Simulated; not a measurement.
`OC(Cl)CF` + H₂O → `OC(O)CF` + HCl  (formal hydrolysis of a C–Cl bond)

Gas-phase electronic energies from the program, PBE0-D4/def2-TZVP geometries. CCSD(T)/CBS is the MP2 limit (def2-TZVPP, def2-QZVPP) plus CCSD(T) − MP2 in def2-TZVPP, frozen cores. This one scheme is used for every species. Functionals use def2-TZVPP. B3LYP here is the variant with VWN-RPA as its local correlation; programs differ in this. Each species was taken in one conformer, which may not be the lowest.

| level | ΔE (kJ/mol) | difference from CCSD(T)/CBS |
| --- | --- | --- |
| PBE-D4 | 2.4 | 2.0 |
| r2SCAN-D4 | -1.2 | -1.6 |
| PBE0-D4 | -1.3 | -1.7 |
| B3LYP-D4 | -1.8 | -2.2 |
| ωB97X-V | -7.0 | -7.4 |
| ωB97M-V | -4.6 | -5.0 |
| B2PLYP | -4.0 | -4.4 |
| PBE | 0.5 | 0.1 |
| r2SCAN | -1.6 | -2.0 |
| PBE0 | -3.1 | -3.5 |
| B3LYP | -5.2 | -5.6 |
| HF/def2-TZVPP | -16.1 | -16.5 |
| MP2/def2-TZVPP | 0.2 | -0.2 |
| SCS-MP2/def2-TZVPP | -3.5 | -3.9 |
| CCSD/def2-TZVPP | -9.0 | -9.4 |
| CCSD(T)/def2-TZVPP | -6.2 | -6.6 |
| HF/def2-QZVPP | -15.4 | -15.8 |
| MP2/def2-QZVPP | 4.3 | 3.9 |
| SCS-MP2/def2-QZVPP | 0.3 | -0.1 |
| HF/CBS(def2) | -15.3 | -15.7 |
| MP2/CBS(def2) | 6.8 | 6.4 |
| CCSD/CBS(def2) | -2.4 | -2.8 |
| CCSD(T)/CBS | 0.4 | 0 |

Largest T1 diagnostic among the species: 0.011.

The D4 term adds +3.4 kJ/mol with B3LYP and +1.7 kJ/mol with PBE0; it sums over pairs of atoms, weighted by their polarisabilities, and B3LYP, whose exchange is more repulsive, gets the larger term. In def2-TZVPP, CCSD(T) changes the Hartree–Fock value by +9.9 kJ/mol (the triples alone add +2.8 kJ/mol) and MP2 changes it by +16.3 kJ/mol.

CCSD(T)/CBS has its own doubt, a few kJ/mol and more with outer-core shells, so smaller differences from it don't rank the levels.

Wall times of runs on species here (2 to 10 atoms): B97M-V/def2-TZVPP single point (3 runs), 0.55 to 4.2 s each; B3LYP-D4/def2-TZVPP single point (4 runs), 0.25 to 3.2 s each; wB97X-V/def2-TZVPP single point (4 runs), 0.5 to 5.5 s each; CCSD(T)/def2-TZVPP single point (4 runs), 0.25 s to 2 min each. They ran on 2 to 4 threads of Arm Neoverse V1 or Intel Xeon Platinum 8581C (where recorded). Some hosts were shared with other jobs. The program was a development build.
